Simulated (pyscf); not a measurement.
`[OH][Si]([F])([O][SiH3])[O][SiH3]` + `[OH2]` → `[OH][Si]([OH])([O][SiH3])[O][SiH3]` + `[FH]`, a four-centre exchange (singlet surface; F–Si, H–O broken, O–Si, F–H formed). Structures and frequencies: ωB97X-D3(BJ)/def2-SVP in PySCF. Energies in kJ/mol from the separated reactants.

Small-basis levels: PySCF, no dispersion term, spherical d functions. AM1 to PM7: differences of heats of formation from MOPAC. GFN2-xTB: tblite. Cost: rough CPU time at the saddle relative to B3LYP/6-31G*, from one job on a shared machine.

| level | barrier | reaction energy | cost |
|---|---|---|---|
| MP2/6-31G* | [?] | +64.5 | 0.2 |
| B3LYP/STO-3G | -24.9 | +48.6 | 0.5 |
| B3LYP/3-21G | [?] | +68.4 | 0.6 |
| B3LYP/LANL2DZ | 45.1 | +32.9 | 0.5 |
| M06-2X/6-31G* | 70.8 | +61.0 | 2 |
| GFN2-xTB | 125.8 | +60.0 | – |
| PM3 | 219.0 | +36.3 | – |
| ωB97M-D3(BJ)/def2-TZVP | [?] | +41.3 | – |

Some entries are withheld; supply them.


- MP2/6-31G*, barrier: 91.5
- B3LYP/3-21G, barrier: -44.5
- ωB97M-D3(BJ)/def2-TZVP, barrier: 98.2

Against the last row the barrier runs from -142.8 (B3LYP/3-21G) to +120.8 kJ/mol (PM3). At B3LYP/STO-3G, B3LYP/3-21G this geometry lies under both the separated reactants and the separated products, so the entry may be no barrier of that level: it is a single point on another level's saddle. ωB97M-D3(BJ)/def2-TZVP has limits of its own. On the reactant side the descent ends in a complex (not fully relaxed), 28.6 kJ/mol under the separated species and 127.5 kJ/mol under the saddle at ωB97X-D3(BJ)/def2-TZVP. On the product side the descent ends in a bound adduct, 40.1 kJ/mol under the separated species and 99.7 kJ/mol under the saddle at ωB97X-D3(BJ)/def2-TZVP. This is the saddle that the search found; another between the same sides may lie lower.
